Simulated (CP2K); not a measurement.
# C2H2S (ethynethiol), run twice

Wanted: energy and forces of C2H2S (ethynethiol), Pade/TZV2P-GTH (core potential, ngrids 5).

Program for the calculation: CP2K 2026.2.

3 further runs of the same task are left out: 3 set aside as unsound or not needed. Runs told in other sessions of the task aren't counted.

### 1 The structure to begin with

C2H2S: 5 atoms, total charge 0, spin state singlet. As SMILES, `C#CS`. The coordinates come from a PBE0-D4/def2-TZVP relaxation.

Bond lengths: C1–C2 1.204 Å, C2–S3 1.679 Å, C1–H4 1.064 Å, S3–H5 1.346 Å. Angles: C1–C2–S3 175.2°, C2–C1–H4 179.3°, C2–S3–H5 96.7°.

### 2 First attempt

calc.inp reads:

```
&GLOBAL
   PROJECT calc
   RUN_TYPE ENERGY_FORCE
   PRINT_LEVEL MEDIUM
&END

&FORCE_EVAL
   METHOD Quickstep
   &DFT
      BASIS_SET_FILE_NAME GTH_BASIS_SETS
      POTENTIAL_FILE_NAME GTH_POTENTIALS
      &QS
         METHOD GAPW_XC
         EPS_DEFAULT 1.0E-10
      &END
      &MGRID
         CUTOFF 40
         REL_CUTOFF 50
         NGRIDS 5
      &END
      &POISSON
         PERIODIC NONE
         POISSON_SOLVER MULTIPOLE
      &END
      &SCF
         SCF_GUESS ATOMIC
         EPS_SCF 1.0E-06
         MAX_SCF 32
         &OT
            MINIMIZER CG
            PRECONDITIONER FULL_ALL
         &END
         &OUTER_SCF
            EPS_SCF 1.0E-06
            MAX_SCF 2
         &END
      &END
      &XC
         &XC_FUNCTIONAL
            &PADE
            &END
         &END
      &END
      &PRINT
         &MOMENTS
            PERIODIC F
            REFERENCE COM
            MAX_MOMENT 1
         &END
         &MO_CUBES
            NLUMO 5
            NHOMO -1
            WRITE_CUBE F
         &END
         &HIRSHFELD OFF
         &END
      &END
   &END
   &SUBSYS
      &CELL
         ABC 11.1 8.6 7.2
         PERIODIC NONE
      &END
      &COORD
         C     -1.196800    -0.342000     0.001900
         C      0.000700    -0.223700     0.026100
         S      1.678900    -0.197600     0.083400
         H     -2.256800    -0.433400    -0.021800
         H      1.823900     1.123100    -0.131000
      &END
      &TOPOLOGY
         &CENTER_COORDINATES
         &END
      &END
      &KIND C
         BASIS_SET TZV2P-GTH-q4
         POTENTIAL GTH-PADE-q4
      &END
      &KIND S
         BASIS_SET TZV2P-GTH-q6
         POTENTIAL GTH-PADE-q6
      &END
      &KIND H
         BASIS_SET TZV2P-GTH-q1
         POTENTIAL GTH-PADE-q1
      &END
   &END
   &PRINT
      &FORCES ON
      &END
   &END
&END
```

The run is started by

```sh
$ OMP_NUM_THREADS=1 cp2k.psmp -i calc.inp -o calc.out
```

The program printed:

```text
CP2K| version string:                                       CP2K version 2026.2
[...]
 GLOBAL| Method name                                                        CP2K
[...]
 GLOBAL| Run type                                                   ENERGY_FORCE
[...]
 DFT| Spin restricted Kohn-Sham (RKS) calculation                            RKS
 DFT| Multiplicity                                                             1
[...]
 DFT| Charge                                                                   0
[...]
 FUNCTIONAL| PADE:
 QS| Method:                                                             GAPW_XC
[...]
 QS| Density cutoff [a.u.]:                                                 20.0
[...]
 QS| Relative density cutoff [a.u.]:                                        25.0
[...]
                             - Atoms:                                          5
[...]
                             - Spherical basis functions:                     84
[...]
 Number of electrons:                                                         16
[...]
     1 OT CG       0.15E+00    0.0     0.21505072       -21.5884401822 -2.16E+01
[...]
    28 OT CG       0.65E-01    0.1     0.00000092       -22.7245955157 -4.31E-11
  *** SCF run converged in    28 steps ***
[...]
  Overlap energy of the core charge distribution:               0.00002955440537
  Self energy of the core charge distribution:                -52.87849849306910
  Core Hamiltonian energy:                                     14.53307030258870
  Hartree energy:                                              21.83206995007036
  Exchange-correlation energy:                                 -6.13740501533653
[...]
                     Mulliken Population Analysis
 #  Atom  Element  Kind  Atomic population                           Net charge
       1     C        1          4.151476                             -0.151476
       2     C        1          4.035000                             -0.035000
       3     S        2          5.915169                              0.084831
       4     H        3          0.908531                              0.091469
       5     H        3          0.989824                              0.010176
 # Total charge                             16.000000                 -0.000000
[...]
  Dipole moment [Debye]
    X= -0.1081694E+01 Y=  0.3092734E+00 Z= -0.5952036E-01  Total=      1.1266116
[...]
 WARNING : did not converge in ot_eigensolver
 number of iterations          299  exceeded maximum
 current gradient / target gradient   8.4415037119408621E-004  /    1.0000000000000001E-005
[...]
 HOMO - LUMO gap [eV] :    4.689066
[...]
 ENERGY| Total FORCE_EVAL ( QS ) energy [hartree]            -22.724595515749748
 FORCES| Atomic forces [hartree/bohr]
 FORCES|   Atom     x               y               z               |f|
 FORCES|      1 -6.34812677E-02  1.13381413E-01 -3.91264442E-01   4.12277915E-01
 FORCES|      2  2.43651082E-01 -1.43818354E-01 -5.80657995E-01   6.45920488E-01
 FORCES|      3  6.68084099E-03 -1.36085366E-02 -3.72057707E-02   4.01758046E-02
 FORCES|      4  1.84538900E+00 -1.72996439E+00 -1.75813858E-01   2.53557644E+00
 FORCES|      5 -3.51262717E+00  3.19566522E+00  2.28857166E+00   5.27146906E+00
 FORCES| Sum    -1.48038751E+00  1.42165535E+00  1.10362960E+00
 FORCES| Total atomic force                                       2.33037538E+00
[...]
```

Run time: 4.2 s. Hardware: 1 thread of Arm Neoverse V1, shared host; peak memory 0.16 GiB.

### 3 Reading the log

The program ended normally, but the settings are unsound, so its numbers aren't properties of the molecule.

Cause: tiny cutoff. To mend it: cutoff 320 in place of 40.

### 4 The mended input

qs.inp reads:

```
&FORCE_EVAL
    METHOD QUICKSTEP
    &DFT
        BASIS_SET_FILE_NAME GTH_BASIS_SETS
        POTENTIAL_FILE_NAME GTH_POTENTIALS
        CHARGE 0
        MULTIPLICITY 1
        &QS
            METHOD GAPW_XC
            EPS_DEFAULT 1.0E-10
        &END QS
        &MGRID
            CUTOFF 320
            REL_CUTOFF 50
            NGRIDS 5
        &END MGRID
        &POISSON
            PERIODIC NONE
            POISSON_SOLVER MULTIPOLE
        &END POISSON
        &SCF
            SCF_GUESS ATOMIC
            EPS_SCF 1.0E-06
            MAX_SCF 50
            &OT ON
                MINIMIZER CG
                PRECONDITIONER FULL_ALL
            &END OT
            &OUTER_SCF
                EPS_SCF 1.0E-06
                MAX_SCF 5
            &END OUTER_SCF
        &END SCF
        &XC
            &XC_FUNCTIONAL
                &PADE
                &END PADE
            &END XC_FUNCTIONAL
        &END XC
        &PRINT
            &MOMENTS
                PERIODIC F
                REFERENCE COM
                MAX_MOMENT 1
            &END MOMENTS
            &MO_CUBES
                NLUMO 5
                NHOMO -1
                WRITE_CUBE F
            &END MO_CUBES
            &HIRSHFELD OFF
            &END HIRSHFELD
        &END PRINT
    &END DFT
    &SUBSYS
        &CELL
            ABC [angstrom] 11.1 8.6 7.2
            PERIODIC NONE
        &END CELL
        &COORD
            C     -1.196800    -0.342000     0.001900
            C      0.000700    -0.223700     0.026100
            S      1.678900    -0.197600     0.083400
            H     -2.256800    -0.433400    -0.021800
            H      1.823900     1.123100    -0.131000
        &END COORD
        &TOPOLOGY
            &CENTER_COORDINATES
            &END CENTER_COORDINATES
        &END TOPOLOGY
        &KIND C
            BASIS_SET TZV2P-GTH-q4
            POTENTIAL GTH-PADE-q4
        &END KIND
        &KIND S
            BASIS_SET TZV2P-GTH-q6
            POTENTIAL GTH-PADE-q6
        &END KIND
        &KIND H
            BASIS_SET TZV2P-GTH-q1
            POTENTIAL GTH-PADE-q1
        &END KIND
    &END SUBSYS
    &PRINT
        &FORCES ON
        &END FORCES
    &END PRINT
&END FORCE_EVAL

&GLOBAL
    PROJECT_NAME qs
    RUN_TYPE ENERGY_FORCE
    PRINT_LEVEL MEDIUM
&END GLOBAL
```

The run is started by

```sh
$ OMP_NUM_THREADS=1 cp2k.psmp -i qs.inp -o qs.out
```

The program printed (excerpt; [...] marks lines left out):

```text
CP2K| version string:                                       CP2K version 2026.2
[...]
 GLOBAL| Method name                                                        CP2K
[...]
 GLOBAL| Run type                                                   ENERGY_FORCE
[...]
 DFT| Spin restricted Kohn-Sham (RKS) calculation                            RKS
 DFT| Multiplicity                                                             1
[...]
 DFT| Charge                                                                   0
[...]
 FUNCTIONAL| PADE:
 QS| Method:                                                             GAPW_XC
[...]
 QS| Density cutoff [a.u.]:                                                160.0
[...]
 QS| Relative density cutoff [a.u.]:                                        25.0
[...]
                             - Atoms:                                          5
[...]
                             - Spherical basis functions:                     84
[...]
 Number of electrons:                                                         16
[...]
     1 OT CG       0.15E+00    0.2     0.21630795       -21.5272583822 -2.15E+01
[...]
    28 OT CG       0.74E-01    0.3     0.00000072       -22.6770901098 -3.00E-11
  *** SCF run converged in    28 steps ***
[...]
  Overlap energy of the core charge distribution:               0.00002955440537
  Self energy of the core charge distribution:                -52.87849849306910
  Core Hamiltonian energy:                                     14.43558309405644
  Hartree energy:                                              21.96814360192122
  Exchange-correlation energy:                                 -6.13797352855088
[...]
                     Mulliken Population Analysis
 #  Atom  Element  Kind  Atomic population                           Net charge
       1     C        1          4.141490                             -0.141490
       2     C        1          4.122464                             -0.122464
       3     S        2          5.888175                              0.111825
       4     H        3          0.920183                              0.079817
       5     H        3          0.927689                              0.072311
[...]
  Dipole moment [Debye]
    X=  0.7682374E-01 Y=  0.8891181E+00 Z= -0.1466522E+00  Total=      0.9044002
[...]
 HOMO - LUMO gap [eV] :    4.621006
[...]
 ENERGY| Total FORCE_EVAL ( QS ) energy [hartree]            -22.677090109781044
[...]
```

Run time: 17 s. Hardware: 1 thread of Arm Neoverse V1, shared host; peak memory 0.46 GiB.

### 5 Summary of results

At Pade/TZV2P-GTH (core potential, ngrids 5):

```
                quantity         value
            total energy  -22.67709 Eh
           dipole moment        0.90 D
             HOMO energy      -5.91 eV
             LUMO energy      -1.29 eV
           HOMO–LUMO gap       4.62 eV
largest force on an atom    0.610 eV/Å
```

In words: The first attempt's energy was -1.293 eV off this one. The largest force is 0.61 eV/Å: the shape isn't a stationary point for this species at this level.
